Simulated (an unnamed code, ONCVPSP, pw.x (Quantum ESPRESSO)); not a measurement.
**Equation-of-state test of one ONCV potential (tungsten (W))**

```json
{
  "Element": "tungsten",
  "Generator": "ONCVPSP 4.0.1.1 (patched build)",
  "Type": "optimised norm-conserving Vanderbilt (ONCV)",
  "Functional": "PBE",
  "Relativity": "scalar-relativistic",
  "Frozen core": "[Kr] 4d10 4f14 5s2",
  "Valence charge": "12",
  "Reference configuration": "5p6 5d4 6s1.75 6p0.25",
  "Partial waves": "6s: rc 2.75 bohr, ncon 4, nbas 9, qcut 1.7 1/bohr, 2 projectors, debl 2.8 Ha; 5p+6p: rc 1.75 bohr, ncon 4, nbas 7, qcut 9.9 1/bohr, 3 projectors, debl 3.7 Ha; 5d: rc 1.75 bohr, ncon 3, nbas 6, qcut 6.5 1/bohr, 2 projectors, debl 1 Ha",
  "Local potential": "polynomial inside 1.45 bohr (lpopt 3, dvloc0 0 Ha)",
  "Core correction": "none"
}
```

Crystal test: fcc W in pw.x 7.5, no spin, 14³ k-points, Fermi–Dirac smearing 0.01 Ry, cutoffs 80/320 Ry. The reference is all-electron LAPW (unnamed code) with the same functional, mesh and smearing; V0 and B0 come from Birch–Murnaghan fits to the pressures at five volumes. Errors are pseudo minus all-electron; Δ is the rms difference of the E(V) curves that follow from these fits, minima aligned, over ±6 % about the mean V0. Mesh and smearing are coarse, so the numbers serve the comparison and aren't converged zero-temperature values; the lattice is a test structure that the element need not adopt.

All-electron: a0 = 4.039 Å (V0 = 16.47 Å³/atom), B0 = 280.9 GPa.

How far does the potential miss the all-electron equation of state?

mean pressure error (GPa): -2.56; a0 (Å): 4.027; a0 error (%): -0.30; B0 error (%): +1.1; Δ (meV/atom): 9.2. Note: ghosts flagged at negative energy: s at -2.20 eV; no localised positive-energy state flagged. A true bound ghost makes a file unfit for plane-wave use. Atomic configuration tests: 1 of 4 tests not solved or not reliable.

```json
{"V (Å³/atom)": "15.654", "P all-electron (GPa)": "15.90", "P pseudo (GPa)": "12.96"}
{"V (Å³/atom)": "16.066", "P all-electron (GPa)": "7.42", "P pseudo (GPa)": "4.69"}
{"V (Å³/atom)": "16.478", "P all-electron (GPa)": "-0.06", "P pseudo (GPa)": "-2.60"}
{"V (Å³/atom)": "16.890", "P all-electron (GPa)": "-6.66", "P pseudo (GPa)": "-9.03"}
{"V (Å³/atom)": "17.302", "P all-electron (GPa)": "-12.47", "P pseudo (GPa)": "-14.68"}
```

At the middle volume, how do free energy and pressure move when the wave cutoff is lowered (ecutrho kept at four times it)?

```tsv
cutoff (Ry)	shift of F (meV/atom)	shift of P (GPa)
36	+2510.9	-61.40
48	+565.7	-24.27
64	+39.6	-3.09
```

Run time: one of the runs behind this, made with ONCVPSP, took 5.9 s of wall time on one thread of Arm Neoverse V1. Command: `oncvpsp.x < W.dat > W.out`. The machine was shared, so the time is rough.
